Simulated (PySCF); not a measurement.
Gas-phase reaction: 5 (CH₃)₃Si ⇌ 5 CH₃SiH₂ + 2 C₄H₆ (cyclic) + 2 CH₄

Energies from PySCF, thermal terms from the rigid-rotor harmonic-oscillator model, ideal gas at 1 bar. † marks an energy on the PBE0/def2-TZVP geometry and frequencies; other levels use their own. MP2 and CCSD(T) freeze the core. 6-31G* has spherical d functions here. Open shells (unrestricted): (CH₃)₃Si (multiplicity 2), CH₃SiH₂ (multiplicity 2); the rest are closed-shell singlets. (CH₃)₃Si, CH₃SiH₂: computed as isolated molecules; such fragments, hydroxides, amides, oligomers or adducts are transient or little studied in the gas. MP2 isn't extrapolated to the basis-set limit. CCSD(T) isn't extrapolated to the basis-set limit.

```json
[
 {"level": "CCSD(T)/def2-SVP†", "ΔH°(298 K), kJ": "632"},
 {"level": "HF/6-31G*", "ΔH°(298 K), kJ": "628"},
 {"level": "MP2/def2-SVP†", "ΔH°(298 K), kJ": "677"},
 {"level": "MP2/def2-TZVPP†", "ΔH°(298 K), kJ": "?"},
 {"level": "PBE/def2-SVP", "ΔH°(298 K), kJ": "?"},
 {"level": "PBE0/def2-SVP†", "ΔH°(298 K), kJ": "?"},
 {"level": "PBE0/def2-TZVP", "ΔH°(298 K), kJ": "?"},
 {"level": "r2SCAN/def2-TZVP†", "ΔH°(298 K), kJ": "782"},
 {"level": "ωB97M-V/def2-TZVP†", "ΔH°(298 K), kJ": "756"}
]
```

Q: Fill in the missing entries.

A: 
- MP2/def2-TZVPP†, ΔH°(298 K), kJ: 769
- PBE/def2-SVP, ΔH°(298 K), kJ: 683
- PBE0/def2-SVP†, ΔH°(298 K), kJ: 716
- PBE0/def2-TZVP, ΔH°(298 K), kJ: 752
